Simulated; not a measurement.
Species: C3H4, charge 0, multiplicity 3. 
Structure (B3LYP-D3(BJ)/def2-TZVP minimum search):
```
C
C 1 1.3518
C 1 1.3518 2 141.84
H 3 1.0828 1 122.16 2 -180.00
H 2 1.0828 1 122.16 3 180.00
H 3 1.0907 4 116.77 1 180.00
H 2 1.0907 5 116.77 1 -180.00
```
Charge 0, spin multiplicity 3.

Parts of the frozen-core correlation energy in cc-pwCVTZ (hartree). Frozen orbitals: 3; correlated occupied orbitals by spin: 9 and 7; virtual: 173 and 175.

```tsv
term	value
reference (HF)	-115.85917
MP2 opposite-spin	?
MP2 same-spin	-0.09961
CCSD correlation	?
(T)	-0.02140
T1 diagnostic	?
largest doubles amplitude	0.103
<S^2> of the reference	2.122
```

**Question.** Complete the blanks.

**Answer.** 
- MP2 opposite-spin, value: -0.33542
- CCSD correlation, value: -0.47528
- T1 diagnostic, value: 0.027
